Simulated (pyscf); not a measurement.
F–GeH₃ + ammonia (NH₃) → H₂N–GeH₃ + hydrogen fluoride (HF), a four-centre exchange (singlet surface; F–Ge, H–N broken, Ge–N, F–H formed). Optimised with ωB97X-D3(BJ)/def2-SVP in PySCF. MP2 and CC: frozen core, UHF for open shells. ΔMP2 is the change of the MP2 total energy from the triple- to the quadruple-zeta basis. Energies in kcal/mol from the separated reactants.

Small-basis levels: PySCF, no dispersion term, spherical d functions. 

Q: In single points HF/3-21G puts the saddle at 16.4 kcal/mol and the reaction energy at +21.0 kcal/mol. Should these be trusted to within a few kcal/mol? Compare with CCSD(T)/def2-TZVPP + ΔMP2(QZVPP).

A: CCSD(T)/def2-TZVPP + ΔMP2(QZVPP) gives ΔE‡ = 19.8 kcal/mol and ΔE = +13.0 kcal/mol. HF/3-21G lies 3.4 kcal/mol under it in the barrier and 8.1 kcal/mol over it in the reaction energy, so on this step it does not hold to within 3.0 kcal/mol. At HF/3-21G this geometry lies under one side, so its ΔE‡ may be no barrier of that level. CCSD(T)/def2-TZVPP + ΔMP2(QZVPP) has limits of its own. On the reactant side the descent ends in a complex, 4.9 kcal/mol under the separated species and 22.5 kcal/mol under the saddle at ωB97X-D3(BJ)/def2-TZVP. On the product side the descent ends in a bound adduct, 12.8 kcal/mol under the separated species and 15.6 kcal/mol under the saddle at ωB97X-D3(BJ)/def2-TZVP. At ωB97X-D3(BJ)/def2-TZVP the barrier from the zero used here is 17.5 kcal/mol. This is the saddle that the search found; another between the same sides may lie lower. The CCSD(T) − MP2 part came from the unnamed code, without density fitting, on the same reference. The frozen core leaves the outer d or s,p core shells of the metals and heavy elements correlated in the MP2 and CC values, and def2-TZVPP describes them poorly, which can shift differences by a few kcal/mol. In the def2 sets elements up to Kr have no core potential.
